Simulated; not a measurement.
# ZrO2 (P2₁/c, No. 14): band gap by level of theory

No measured gap is used here.

```
level (code)              value (eV)  cell (Å³/atom)
-------------------  ---------------  --------------
LDA                     [?]           11.72
PBE                    3.71           11.72
PBEsol+SOC  3.64 (indirect)           11.72
PBE-D3(BJ)             3.64           11.78
r²SCAN+SOC  4.20 (indirect)           11.72
PBE0                    [?]           11.73
```

Q: Complete the blanks.

A: 
- LDA, value (eV): 3.59
- PBE0, value (eV): 5.98

Computed values are for a static lattice. Spin–orbit coupling is included only where a level's name says +SOC; with heavier elements it mostly lowers gaps and can invert bands.  Values are at one published cell, except PBE0 at another, slightly different published cell and PBE-D3(BJ) at the level's own relaxed cell. Cutoffs and k meshes differ between the levels. The program's density-functional and Hartree–Fock values are scalar-relativistic unless marked +SOC, with PAW data made under PBE.
